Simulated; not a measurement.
Input (SVWN5/def2-TZVPD):

Input:
```yaml
crystal:
  periodic: [false, false, false]
  atoms:
    - {symbol: C, position_ang: [-0.01161473, -0.02640307, 0.83180950]}
    - {symbol: C, position_ang: [0.01051919, -0.75709445, -0.62801581]}
    - {symbol: C, position_ang: [0.00595158, 0.55569554, -0.51323913]}
    - {symbol: H, position_ang: [0.88841082, -0.06781218, 1.45981855]}
    - {symbol: H, position_ang: [-0.92871443, -0.07190482, 1.43431575]}
    - {symbol: H, position_ang: [0.01116736, 1.50652892, -1.03746167]}
basis:
  gaussian:
    orbitals: def2-TZVPD
hamiltonian:
  xc: {name: SVWN5}
total_charge: -1
output: {forces: true}
```

Output:

```
Functional definition: SVWN5
integrals: 0.03 GiB planned
675 factors; their error is unknown
mean field: 0.37 GiB planned
mean field evaluation 1: about -3123.9366 eV, gradient 3.8e1 eV
mean field evaluation 2: about -3099.0749 eV, gradient 9.4e1 eV
mean field evaluation 4: about -3127.5471 eV, gradient 1.3e1 eV
mean field evaluation 8: about -3127.9486 eV, gradient 2.3e-1 eV
mean field evaluation 16: about -3127.9244 eV, gradient 9.8e-5 eV
mean field -3127.92437733 eV, -114.9491006837 hartree, gradient 3.3e-6 eV, S^2 0.000000; 0 other end points of the search recorded, 0 dependent functions left out
the calculation of the forces begins
reference -3127.92441656 eV, -114.9491021252 hartree; 11, 11 occupied and 127, 127 virtual orbitals, 675 factors
Total energy: -3127.92441656 eV, -114.9491021252 hartree
Atom 0 at    -0.011615    -0.026403     0.831809 Å, force     0.010020    -0.085979    -0.700182 eV/Å
Atom 1 at     0.010519    -0.757094    -0.628016 Å, force    -0.004997     0.052505     0.347598 eV/Å
Atom 2 at     0.005952     0.555696    -0.513239 Å, force    -0.003622    -0.202441     0.290551 eV/Å
Atom 3 at     0.888411    -0.067812     1.459819 Å, force     0.257879    -0.028693     0.130853 eV/Å
Atom 4 at    -0.928714    -0.071905     1.434316 Å, force    -0.261318    -0.029863     0.123566 eV/Å
Atom 5 at     0.011167     1.506529    -1.037462 Å, force     0.002037     0.294471    -0.192385 eV/Å
Dipole moment:    -0.006372     0.631139     0.352733 e Å
```
